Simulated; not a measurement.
Input for the program: R-PBE0/def2-TZVPPD on NH3 (SMILES N) with ghost functions, monomers drawn apart or pushed together. Files ending in .json are basis or fitting sets from the Basis Set Exchange.

Input:
```yaml
crystal:
  periodic: [false, false, false]
  atoms:
    - {symbol: N, position_ang: [-0.05341501, 0.00409944, 0.17064993]}
    - {symbol: H, position_ang: [0.64985827, 0.30730519, -0.49366318]}
    - {symbol: H, position_ang: [0.37040848, -0.71429221, 0.74933568]}
    - {symbol: H, position_ang: [-0.79547741, -0.43773557, -0.36034019]}
basis:
  gaussian:
    orbitals: def2-TZVPPD.json
    ghost_atoms:
      - {symbol: C, position_ang: [-0.41592551, 1.22914354, 3.02398247]}
      - {symbol: C, position_ang: [0.25967942, -0.04933422, 3.16671328]}
      - {symbol: N, position_ang: [0.79298739, -1.06536872, 3.24355255]}
      - {symbol: H, position_ang: [-1.36106262, 1.21886117, 3.56739580]}
      - {symbol: H, position_ang: [0.20852080, 2.03160397, 3.41744374]}
      - {symbol: H, position_ang: [-0.60364628, 1.39549510, 1.96129183]}
hamiltonian:
  xc: {name: PBE0}
scf: {lower_state_search: off}
```

Question: Give the final energy of this run.

Answer: -56.5174 hartree.
